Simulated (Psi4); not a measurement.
# CH4N (methyl amino radical) at U-wB97M-V/def2-TZVP

What is the energy change on altering one bond length of CH4N (methyl amino radical) at U-wB97M-V/def2-TZVP? 

Program for the calculation: Psi4 1.11.

**1. The system as given**

CH4N has 6 atoms, charge 0, and is taken as a doublet. SMILES: `C[NH]`. The shape is that of a PBE0-D4/def2-TZVP optimisation.

Bond lengths: C1–N2 1.430 Å, C1–H3 1.101 Å, C1–H4 1.091 Å, C1–H5 1.101 Å, N2–H6 1.025 Å. Angles: C1–N2–H6 106.9°, N2–C1–H3 111.4°, N2–C1–H4 110.8°, N2–C1–H5 111.7°, H3–C1–H4 108.5°, H3–C1–H5 105.6°, H4–C1–H5 108.6°.

**2. The energy at U-wB97M-V/def2-TZVP**

The input, input.json:

```json
{
 "schema_name": "qcschema_input",
 "schema_version": 1,
 "molecule": {
  "schema_name": "qcschema_molecule",
  "schema_version": 2,
  "symbols": ["C", "N", "H", "H", "H", "H"],
  "geometry": [-0.12869035, -0.51646215, -0.44843201, -0.53706016, 0.79954312, 1.87536421, -0.50512379, 0.70581271, -2.09003709, -1.34718575, -2.17564169, -0.57390982, 1.8498529, -1.12835547, -0.64666428, 0.66820716, 2.31510348, 1.88349003],
  "molecular_charge": 0,
  "molecular_multiplicity": 2,
  "fix_symmetry": "c1",
  "fix_com": true,
  "fix_orientation": true
 },
 "driver": "energy",
 "model": {
  "method": "wb97m-v",
  "basis": "def2-TZVP"
 },
 "keywords": {
  "reference": "uks",
  "puream": true,
  "e_convergence": 1e-09,
  "d_convergence": 1e-08,
  "scf_type": "pk",
  "dft_radial_points": 99,
  "dft_spherical_points": 590,
  "maxiter": 100
 }
}
```

On the command line:

```console
$ psi4 --qcschema input.json -n 1 --memory 1600MB
```

stdout, cut to the lines that bear on the results:

```text
[...]
  Running in c1 symmetry.
[...]
  Nuclear repulsion =   36.269361590304371
[...]
  Multiplicity = 2
[...]
  Nalpha       = 9
  Nbeta        = 8
[...]
    Number of basis functions: 86
[...]
   @UKS iter   1:   -95.04031323102615   -5.17286e-01   5.83139e-03 ADIIS/DIIS
[...]
   @UKS iter  14:   -95.17368984690648   -1.08145e-11   3.38593e-09 DIIS
[...]
   @S^2 Observed:                7.536098845E-01
[...]
    Orbital Energies [Eh]
    ---------------------
    Alpha Occupied:
       1A    -14.518907     2A    -10.365494     3A     -1.008578
       4A     -0.772618     5A     -0.582032     6A     -0.549570
       7A     -0.510422     8A     -0.394636     9A     -0.365033
    Alpha Virtual:
      10A      0.098226    11A      0.135455    12A      0.178872
      13A      0.184184    14A      0.210613    15A      0.286005
      16A      0.290377    17A      0.379061    18A      0.421147
      19A      0.460398    20A      0.462745    21A      0.472404
      22A      0.524281    23A      0.542240    24A      0.568496
      25A      0.590636    26A      0.661604    27A      0.752378
[...]
  @UKS Final Energy:   -95.17368984690648
   => Energetics <=
    Nuclear Repulsion Energy =             36.2693615903043707
    One-Electron Energy =                -199.3186508174286473
    Two-Electron Energy =                  77.3794838832228180
    DFT Exchange-Correlation Energy =      -9.5730323006668421
    Empirical Dispersion Energy =           0.0000000000000000
    VV10 Nonlocal Energy =                  0.0691477976618338
    Total Energy =                        -95.1736898469064840
[...]
 Multipole Moments:
 ------------------------------------------------------------------------------------
     Multipole            Electronic (a.u.)      Nuclear  (a.u.)        Total (a.u.)
 ------------------------------------------------------------------------------------
 L = 1.  Multiply by 2.5417464519 to convert [e a0] to [Debye]
 Dipole X            :          4.3524726           -3.8658127            0.4866599
 Dipole Y            :         -2.0850149            2.2149480            0.1299330
 Dipole Z            :         -9.6223940            9.0098362           -0.6125577
 Magnitude           :                                                    0.7930621
[...]
```

The result, in JSON:

```text
{
 "driver": "energy",
 "model": {
  "method": "wb97m-v",
  "basis": "def2-TZVP"
 },
 "success": true,
 "return_result": -95.17368984690648,
 "properties": {
  "calcinfo_nbasis": 86,
  "calcinfo_nmo": 86,
  "calcinfo_nalpha": 9,
  "calcinfo_nbeta": 8,
  "calcinfo_natom": 6,
  "nuclear_repulsion_energy": 36.26936159030437,
  "return_energy": -95.17368984690648,
  "scf_one_electron_energy": -199.31865081742865,
  "scf_two_electron_energy": 77.37948388322282,
  "scf_vv10_energy": 0.06914779766183383,
  "scf_xc_energy": -9.573032300666842,
  "scf_dipole_moment": [0.4866599433281231, 0.12993302883368463, -0.612557742382041],
  "scf_total_energy": -95.17368984690648,
  "scf_iterations": 14
 }
}
```

Wall time 90 s (1 thread of Intel Xeon 6975P-C (Granite Rapids), shared host); peak memory 1 GiB.

**3. The distorted shape at the same level**

The input, ch4n.xyz:

```xyz
6
CH4N
C      0.091263    -0.790750     0.457673
N     -0.124837    -0.094350     1.687373
H     -0.267300     0.373500    -1.106000
H     -0.553537    -1.668750     0.391273
H      1.138263    -1.114550     0.352773
H      0.512963     0.707650     1.691673
```

The input, calc.py:

```python
import psi4

psi4.set_memory(1600000000)
psi4.set_num_threads(1)
psi4.set_output_file('run.log', False)

with open('ch4n.xyz') as f:
    atoms = ''.join(f.readlines()[2:])
geom = psi4.geometry('0 2\n' + atoms + 'symmetry c1')

options = {'reference': 'uks', 'puream': True, 'e_convergence': 1e-09, 'd_convergence': 1e-08, 'scf_type': 'pk', 'dft_radial_points': 99, 'dft_spherical_points': 590, 'maxiter': 100}
psi4.set_options(options)

e_tot = psi4.energy('wb97m-v/def2-TZVP', molecule=geom)
print(f'wb97m-v/def2-TZVP energy: {e_tot:.10f} Eh')
```

On the command line:

```console
$ python calc.py
```

run.log, cut to the lines that bear on the results:

```text
[...]
  Running in c1 symmetry.
[...]
  Nuclear repulsion =   34.304649237027739
[...]
  Multiplicity = 2
[...]
  Nalpha       = 9
  Nbeta        = 8
[...]
    Number of basis functions: 86
[...]
   @UKS iter   1:   -94.79256897040959   -5.47245e-01   7.39150e-03 ADIIS/DIIS
[...]
   @UKS iter  18:   -95.06883324724031   -1.83178e-11   9.60627e-09 DIIS
[...]
   @S^2 Observed:                8.767298898E-01
[...]
    Orbital Energies [Eh]
    ---------------------
    Alpha Occupied:
       1A    -14.536564     2A    -10.413058     3A     -1.007984
       4A     -0.755893     5A     -0.582150     6A     -0.522465
       7A     -0.479245     8A     -0.397779     9A     -0.362440
    Alpha Virtual:
      10A      0.022498    11A      0.109409    12A      0.140398
      13A      0.179338    14A      0.209870    15A      0.286015
      16A      0.311110    17A      0.332485    18A      0.372031
      19A      0.416819    20A      0.457982    21A      0.469169
      22A      0.471535    23A      0.530825    24A      0.545624
      25A      0.570353    26A      0.648390    27A      0.763444
[...]
  @UKS Final Energy:   -95.06883324724031
   => Energetics <=
    Nuclear Repulsion Energy =             34.3046492370277392
    One-Electron Energy =                -195.2332636365215706
    Two-Electron Energy =                  75.2368376717029719
    DFT Exchange-Correlation Energy =      -9.4461515290532230
    Empirical Dispersion Energy =           0.0000000000000000
    VV10 Nonlocal Energy =                  0.0690950096037729
    Total Energy =                        -95.0688332472403062
[...]
 Multipole Moments:
 ------------------------------------------------------------------------------------
     Multipole            Electronic (a.u.)      Nuclear  (a.u.)        Total (a.u.)
 ------------------------------------------------------------------------------------
 L = 1.  Multiply by 2.5417464519 to convert [e a0] to [Debye]
 Dipole X            :         -0.1809229            0.7558792            0.5749562
 Dipole Y            :         -0.0408994           -0.0327864           -0.0736858
 Dipole Z            :          2.2244977           -2.5584789           -0.3339811
 Magnitude           :                                                    0.6689900
[...]
```

On the terminal:

```text
wb97m-v/def2-TZVP energy: -95.0688332472 Eh
```

It took 1.9 min on 1 thread of Intel Xeon 6975P-C (Granite Rapids), shared host; peak memory 1 GiB.

**4. Results**

At U-wB97M-V/def2-TZVP:

| quantity | value |
| --- | --- |
| first shape: total energy | -95.17369 Eh |
| first shape: dipole moment | 2.02 D |
| first shape: HOMO energy (highest over α and β) | -9.93 eV |
| first shape: LUMO energy (lowest over α and β) | 0.01 eV |
| first shape: ⟨S²⟩ | 0.754 |
| distorted shape: total energy | -95.06883 Eh |
| distorted shape: dipole moment | 1.70 D |
| distorted shape: HOMO energy (highest over α and β) | -9.86 eV |
| distorted shape: LUMO energy (lowest over α and β) | -1.10 eV |
| distorted shape: ⟨S²⟩ | 0.877 |
| energy change with the C1–H3 bond stretched from 1.101 to 1.982 Å | 2.853 eV |

**Reading.** With the C1–H3 bond stretched from 1.101 to 1.982 Å the energy rises by 2.85 eV (275 kJ/mol). The first shape isn't relaxed at this level, so the change isn't measured from a minimum. ⟨S²⟩ (distorted shape) is 0.88 where a pure doublet has 0.75: the reference is spin-contaminated.
